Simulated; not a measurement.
Reaction: HOCl (SMILES OCl) → HO (SMILES [OH], doublet) + Cl (doublet) (the Cl-O bond breaks)
Each species at its own B3LYP-D3(BJ)/def2-TZVP minimum.

Total energies in hartree. Radicals and triplets start from unrestricted determinants; spin-orbit coupling is neglected. Cores are frozen in correlated methods. No relativity.

```tsv
species	HF/cc-pV(T+d)Z	CCSD(T)/cc-pV(T+d)Z	HF/cc-pV(Q+d)Z	CCSD(T)/cc-pV(Q+d)Z	CCSDT(Q)/cc-pV(T+d)Z
1: HOCl (SMILES OCl)	-534.92059	-535.39768	-534.93096	-535.44656	-535.39929
2: HO (SMILES [OH], doublet)	-75.41896	-75.63769	-75.42557	-75.66159	-75.63817
3: Cl (doublet)	-459.48556	-459.67356	-459.48916	-459.69449	-459.67440
```

Q: Work out the bond dissociation energy (enthalpy at 298 K, B3LYP-D3(BJ) rigid-rotor harmonic-oscillator terms) in kcal/mol: take Hartree-Fock from cc-pV(Q+d)Z, extrapolate the CCSD(T) correlation energy as X^-3 (X = 3, 4), and add CCSDT(Q) - CCSD(T) in cc-pV(T+d)Z. The further terms named in the bracket sum to -0.00293 hartree. 1 hartree = 627.51 kcal/mol.

A: 
Species 1: correlation (64·(-0.51560) - 27·(-0.47709))/37 = -0.54370; step -0.00161; E1 = -534.93096 + (-0.54370) + (-0.00161) = -535.47627
Species 2: correlation (64·(-0.23602) - 27·(-0.21873))/37 = -0.24864; step -0.00048; E2 = -75.42557 + (-0.24864) + (-0.00048) = -75.67469
Species 3: correlation (64·(-0.20533) - 27·(-0.18800))/37 = -0.21798; step -0.00084; E3 = -459.48916 + (-0.21798) + (-0.00084) = -459.70798
-1·E1 +1·E2 +1·E3 -0.00293 = 0.09067 hartree = 56.9 kcal/mol.
